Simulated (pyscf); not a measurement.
Elementary routes open to HCl (SMILES Cl) + HO–BH–Cl (SMILES OBCl) in the gas phase (singlet surface):
A. HO–B(Cl)–Cl (SMILES OB(Cl)Cl) + H₂ (SMILES [H][H]) (B–H, Cl–H broken; B–Cl, H–H formed)
B. Cl–BH–Cl (SMILES ClBCl) + H₂O (SMILES O) (Cl–H, B–O broken; B–Cl, H–O formed)

Single points on ωB97X-D3(BJ)/def2-SVP structures (PySCF, gas phase).

**Question.** Rank the routes by free-energy barrier at 298 K, lowest first, for ωB97M-D3(BJ)/def2-TZVP energies (ideal gas, 1 atm, RRHO with modes under 100 cm⁻¹ raised to 100, one conformer, R ln 2 for chiral ones without a mode under 150 cm⁻¹).

**Answer.** B (1.31 eV), A (1.70 eV)

Route B is the fastest of these, ahead of the next by 0.38 eV. The most stable products are those of A (ΔG = -0.57 eV), whose barrier is 0.38 eV higher: the kinetic and the thermodynamic product differ. At 1200 K B is still the fastest. B: On the product side the descent ends in an adduct with a B–O contact, 0.52 eV under the separated species and 0.83 eV under the saddle at ωB97X-D3(BJ)/def2-TZVP. Only these routes are compared; each barrier is that of the saddle found, and lower ones may exist.
